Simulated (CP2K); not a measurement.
# SVWN5/def2-SVPD run of BPH6 (SMILES [BH3-][PH3+])

Aim: the energy change on altering one bond length of BPH6 at SVWN5/def2-SVPD, from 2 runs. 

Program for the calculation: CP2K 2026.2.

## Step 1: Starting point

BPH6: 8 atoms, total charge 0, spin state singlet. SMILES: `[BH3-][PH3+]`. The coordinates come from a PBE0-D4/def2-TZVP relaxation.

Bond lengths: B1–P2 1.910 Å, B1–H3 1.209 Å, B1–H4 1.209 Å, B1–H5 1.209 Å, P2–H6 1.408 Å, P2–H7 1.409 Å, P2–H8 1.408 Å. Some angles: B1–P2–H6 118.0°, B1–P2–H7 118.1°, B1–P2–H8 118.0°, P2–B1–H3 103.8°, P2–B1–H4 103.8°, P2–B1–H5 103.8°, H6–P2–H7 99.7°, H6–P2–H8 99.7°, H7–P2–H8 99.7°, H3–B1–H4 114.5°.

## Step 2: The energy at SVWN5/def2-SVPD

molecule.xyz reads:

```xyz
8

B     -0.556100     0.227200    -0.914000
P      0.433900    -0.181600     0.667700
H     -1.693400     0.343100    -0.520100
H     -0.367800    -0.730200    -1.628000
H     -0.055500     1.254200    -1.309900
H      0.418800     0.755700     1.718800
H      1.823100    -0.380300     0.547100
H      0.089200    -1.345200     1.382600
```

calc.inp reads:

```
&FORCE_EVAL
   METHOD QS
   &DFT
      BASIS_SET_FILE_NAME ./def2_svpd.basis
      POTENTIAL_FILE_NAME POTENTIAL
      CHARGE 0
      MULTIPLICITY 1
      &QS
         METHOD GAPW
         EPS_DEFAULT 1.0E-10
      &END QS
      # real-space grids
      &MGRID
         CUTOFF 280
         REL_CUTOFF 50
         NGRIDS 4
      &END MGRID
      &POISSON
         PERIODIC NONE
         POISSON_SOLVER WAVELET
      &END POISSON
      &SCF
         SCF_GUESS ATOMIC
         EPS_SCF 1.0E-06
         MAX_SCF 50
         &OT ON
            MINIMIZER CG
            PRECONDITIONER FULL_SINGLE_INVERSE
         &END OT
         &OUTER_SCF
            EPS_SCF 1.0E-06
            MAX_SCF 5
         &END OUTER_SCF
      &END SCF
      # exchange and correlation
      &XC
         &XC_FUNCTIONAL
            &LDA_X
            &END LDA_X
            &LDA_C_VWN
            &END LDA_C_VWN
         &END XC_FUNCTIONAL
      &END XC
      # extra output
      &PRINT
         &MOMENTS
            PERIODIC F
            REFERENCE COM
            MAX_MOMENT 1
         &END MOMENTS
         &MO_CUBES
            NLUMO 3
            NHOMO -1
            WRITE_CUBE F
         &END MO_CUBES
         &LOWDIN ON
         &END LOWDIN
         &HIRSHFELD OFF
         &END HIRSHFELD
      &END PRINT
   &END DFT
   # structure
   &SUBSYS
      # box in angstrom
      &CELL
         ABC [angstrom] 15.1 15.1 15.1
         PERIODIC NONE
      &END CELL
      &TOPOLOGY
         COORD_FILE_NAME molecule.xyz
         COORD_FILE_FORMAT XYZ
         &CENTER_COORDINATES
         &END CENTER_COORDINATES
      &END TOPOLOGY
      &KIND B
         BASIS_SET def2-SVPD
         POTENTIAL ALL
         LEBEDEV_GRID 194
         RADIAL_GRID 100
      &END KIND
      &KIND P
         BASIS_SET def2-SVPD
         POTENTIAL ALL
         LEBEDEV_GRID 194
         RADIAL_GRID 100
      &END KIND
      &KIND H
         BASIS_SET def2-SVPD
         POTENTIAL ALL
         LEBEDEV_GRID 194
         RADIAL_GRID 100
      &END KIND
   &END SUBSYS
&END FORCE_EVAL

&GLOBAL
   PROJECT_NAME calc
   RUN_TYPE ENERGY
   PRINT_LEVEL MEDIUM
&END GLOBAL
```

The run is started by

```bash
$ OMP_NUM_THREADS=1 cp2k.psmp -i calc.inp -o calc.out
```

The program printed (excerpt; [...] marks lines left out):

```text
CP2K| version string:                                       CP2K version 2026.2
[...]
 GLOBAL| Method name                                                        CP2K
[...]
 GLOBAL| Run type                                                         ENERGY
[...]
 DFT| Spin restricted Kohn-Sham (RKS) calculation                            RKS
 DFT| Multiplicity                                                             1
[...]
 DFT| Charge                                                                   0
[...]
 FUNCTIONAL| LDA_X:
[...]
 FUNCTIONAL| LDA_C_VWN:
[...]
 QS| Method:                                                                GAPW
[...]
 QS| Density cutoff [a.u.]:                                                140.0
[...]
 QS| Relative density cutoff [a.u.]:                                        25.0
[...]
                             - Atoms:                                          8
[...]
                             - Spherical basis functions:                     92
[...]
 Number of electrons:                                                         26
[...]
     1 OT CG       0.80E-01    3.0     1.01223869      -357.0360609375 -3.57E+02
[...]
    31 OT CG       0.36E-02    2.3     0.00000096      -368.0452877888 -3.13E-12
  *** SCF run converged in    31 steps ***
[...]
  Overlap energy of the core charge distribution:               0.00001179406626
  Self energy of the core charge distribution:               -172.32292144370371
  Core Hamiltonian energy:                                   -197.09807073807568
  Hartree energy:                                              42.24167258262480
  Exchange-correlation energy:                                 -5.92030090824128
[...]
                     Mulliken Population Analysis
 #  Atom  Element  Kind  Atomic population                           Net charge
       1     B        1          6.446169                             -1.446169
       2     P        2         15.457346                             -0.457346
       3     H        3          0.635680                              0.364320
       4     H        3          0.635581                              0.364419
       5     H        3          0.635678                              0.364322
       6     H        3          0.729850                              0.270150
       7     H        3          0.729850                              0.270150
       8     H        3          0.729846                              0.270154
 # Total charge                             26.000000                  0.000000
[...]
  Dipole moment [Debye]
    X=  0.2035634E+01 Y= -0.8405674E+00 Z=  0.3252440E+01  Total=      3.9279410
[...]
 HOMO - LUMO gap [eV] :    6.568784
 ENERGY| Total FORCE_EVAL ( QS ) energy [hartree]           -368.045287788783980
[...]
```

It took 9.2 min on 1 thread of Arm Neoverse V1, shared host; peak memory 1.3 GiB.

## Step 3: The distorted shape, same level

calc.inp reads:

```
&FORCE_EVAL
   METHOD QUICKSTEP
   &DFT
      BASIS_SET_FILE_NAME ./def2_svpd.basis
      POTENTIAL_FILE_NAME POTENTIAL
      &QS
         METHOD GAPW
         EPS_DEFAULT 1.0E-10
      &END QS
      &MGRID
         CUTOFF 280
         REL_CUTOFF 50
         NGRIDS 4
      &END MGRID
      &POISSON
         PERIODIC NONE
         POISSON_SOLVER WAVELET
      &END POISSON
      &SCF
         SCF_GUESS ATOMIC
         EPS_SCF 1.0E-07
         MAX_SCF 100
         ADDED_MOS 5
         &DIAGONALIZATION
            ALGORITHM STANDARD
         &END DIAGONALIZATION
         &MIXING
            METHOD DIRECT_P_MIXING
            ALPHA 0.4
         &END MIXING
      &END SCF
      &XC
         &XC_FUNCTIONAL
            &LDA_X
            &END LDA_X
            &LDA_C_VWN
            &END LDA_C_VWN
         &END XC_FUNCTIONAL
      &END XC
      &PRINT
         &MOMENTS
            PERIODIC F
            REFERENCE COM
            MAX_MOMENT 1
         &END MOMENTS
         &MO ON
            ENERGIES T
            OCCUPATION_NUMBERS T
            NDIGITS 6
            &EACH
               QS_SCF 0
            &END EACH
            ADD_LAST NUMERIC
         &END MO
         &LOWDIN ON
         &END LOWDIN
         &HIRSHFELD OFF
         &END HIRSHFELD
      &END PRINT
   &END DFT
   &SUBSYS
      &CELL
         ABC 15.1 15.1 15.1
         PERIODIC NONE
      &END CELL
      &COORD
         B     -0.706277    -0.080894    -0.795232
         P      0.283723    -0.489694     0.786468
         H     -1.843577     0.035006    -0.401332
         H     -0.517977    -1.038294    -1.509232
         H     -0.055500     1.254200    -1.309900
         H      0.268623     0.447606     1.837568
         H      1.672923    -0.688394     0.665868
         H     -0.060977    -1.653294     1.501368
      &END COORD
      &TOPOLOGY
         &CENTER_COORDINATES
         &END CENTER_COORDINATES
      &END TOPOLOGY
      &KIND B
         BASIS_SET def2-SVPD
         POTENTIAL ALL
         LEBEDEV_GRID 194
         RADIAL_GRID 100
      &END KIND
      &KIND P
         BASIS_SET def2-SVPD
         POTENTIAL ALL
         LEBEDEV_GRID 194
         RADIAL_GRID 100
      &END KIND
      &KIND H
         BASIS_SET def2-SVPD
         POTENTIAL ALL
         LEBEDEV_GRID 194
         RADIAL_GRID 100
      &END KIND
   &END SUBSYS
&END FORCE_EVAL

&GLOBAL
   PROJECT_NAME calc
   RUN_TYPE ENERGY
   PRINT_LEVEL MEDIUM
&END GLOBAL
```

The run is started by

```bash
$ OMP_NUM_THREADS=1 cp2k.psmp -i calc.inp -o calc.out
```

The program printed (excerpt; [...] marks lines left out):

```text
CP2K| version string:                                       CP2K version 2026.2
[...]
 GLOBAL| Method name                                                        CP2K
[...]
 GLOBAL| Run type                                                         ENERGY
[...]
 DFT| Spin restricted Kohn-Sham (RKS) calculation                            RKS
 DFT| Multiplicity                                                             1
[...]
 DFT| Charge                                                                   0
[...]
 FUNCTIONAL| LDA_X:
[...]
 FUNCTIONAL| LDA_C_VWN:
[...]
 QS| Method:                                                                GAPW
[...]
 QS| Density cutoff [a.u.]:                                                140.0
[...]
 QS| Relative density cutoff [a.u.]:                                        25.0
[...]
                             - Atoms:                                          8
[...]
                             - Spherical basis functions:                     92
[...]
 Number of electrons:                                                         26
[...]
     1 P_Mix/Diag. 0.40E+00    3.0     0.55530380      -368.1182760985 -3.68E+02
[...]
    14 DIIS/Diag.  0.87E-07    2.4     0.00000006      -368.0182491236 -6.82E-13
  *** SCF run converged in    14 steps ***
[...]
  Overlap energy of the core charge distribution:               0.00000800222650
  Self energy of the core charge distribution:               -172.32292144370371
  Core Hamiltonian energy:                                   -197.26356600506611
  Hartree energy:                                              42.38149040262864
  Exchange-correlation energy:                                 -5.84966392364065
[...]
  Dipole moment [Debye]
    X=  0.1863173E+01 Y= -0.1265460E+01 Z=  0.3457697E+01  Total=      4.1265569
 ENERGY| Total FORCE_EVAL ( QS ) energy [hartree]           -368.018249123587736
[...]
```

Wall time 36 s (1 thread of Arm Neoverse V1, shared host); peak memory 1.3 GiB.

## Step 4: Summary of results

At SVWN5/def2-SVPD:

```
                                                         quantity          value
                                        first shape: total energy  -368.04529 Eh
                                       first shape: dipole moment         3.93 D
                                         first shape: HOMO energy       -7.28 eV
                                         first shape: LUMO energy       -0.71 eV
                                       first shape: HOMO–LUMO gap        6.57 eV
                                    distorted shape: total energy  -368.01825 Eh
                                   distorted shape: dipole moment         4.13 D
                                     distorted shape: HOMO energy       -6.63 eV
                                     distorted shape: LUMO energy       -0.80 eV
                                   distorted shape: HOMO–LUMO gap        5.82 eV
energy change with the B1–H5 bond stretched from 1.209 to 1.572 Å       0.736 eV
```

With the B1–H5 bond stretched from 1.209 to 1.572 Å the energy rises by 0.74 eV (71.0 kJ/mol). The first shape isn't relaxed at this level, so the change isn't measured from a minimum.
